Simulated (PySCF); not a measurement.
Results of MP2 (GTH pseudopotentials, Gaussian basis; PySCF) for rock-salt KBr.

The cell has the measured lattice parameters. Conventional cell: a = 6.5982 Å, b = 6.5982 Å, c = 6.5982 Å, α = 90.00°, β = 90.00°, γ = 90.00°.

The correlation energy at a fixed k mesh 2×2×2:

```json
[
 {"basis": "DZ", "value (eV/atom)": "-2.3254"},
 {"basis": "TZ", "value (eV/atom)": "-4.3345"},
 {"basis": "QZ", "value (eV/atom)": "-5.3433"}
]
```

Taking the value to converge with the cardinal number X as X^(−3), extrapolate from the last two rows.

With y = y∞ + c/w and weights w = 27 and 64 for the last two rows, y∞ = (w2 y2 − w1 y1)/(w2 − w1) = (64 × -5.3433 − 27 × -4.3345)/37 = -6.0795 eV/atom, which lies 0.7362 beyond the last row. Successive pairs of rows give -5.1804, -6.0795. These two limits lie far apart, and the result also hangs on the law assumed, so even its first decimal isn't firm.

The other settings are not extrapolated, so this is the limit in one setting alone.
